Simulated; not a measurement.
# HGe–C–P⁺, quartet in cc-pVDZ: errors against RCCSDT(Q)

Geometry: that of the HGe–C–P, triplet, kept fixed.

```xyz
4

Ge    0.0000   -0.3625    1.0777
C     0.0000   -0.2235   -0.7433
P     0.0000   -0.3047   -2.3103
H     0.0000    0.8907    1.9758
```

Basis cc-pVDZ. Correlated methods freeze the noble-gas cores and the filled d shells of p-block atoms, which leaves 13 electrons in 44 orbitals. Prefix R: restricted or restricted open-shell reference. No spin–orbit coupling is included, and no scalar relativity.

Full CI isn't at hand for all of this; RCCSDT(Q) serves as the reference, and is uncertain by about the last step of the cluster series.

* UHF ⟨S²⟩: 3.887
* T1 diagnostic (RCCSD): 0.0264
* largest doubles amplitude (RCCSD): 0.078

From what is known of these methods and the diagnostics, rank them by the size of their error in total energy against RCCSDT(Q) in cc-pVDZ, smallest first (an estimate: the text doesn't fix the numbers).
A. RCCSD
B. RCCSD(T)
C. RHF
D. RMP2
E. RCCSDT

E (0.87 kcal/mol), B (2.20 kcal/mol), A (10.37 kcal/mol), D (33.92 kcal/mol), C (193.33 kcal/mol).

All errors are against RCCSDT(Q) in cc-pVDZ. Within each family the higher level lies nearer, as is usual though not guaranteed.

Cost: 114 timed runs behind this (inputs of 4 atoms) took 3.2 s to 7.7 min of wall time each (median 17 s), on one thread of Arm Neoverse N1. Of these: CCSD(T)/cc-pVDZ (14 runs), 4.6 to 86 s each; CCSDT(Q)/cc-pVDZ (14 runs), 76 s to 7.7 min each. This isn't a like-for-like benchmark. The hosts were shared, so the times are rough. The program was a development build.
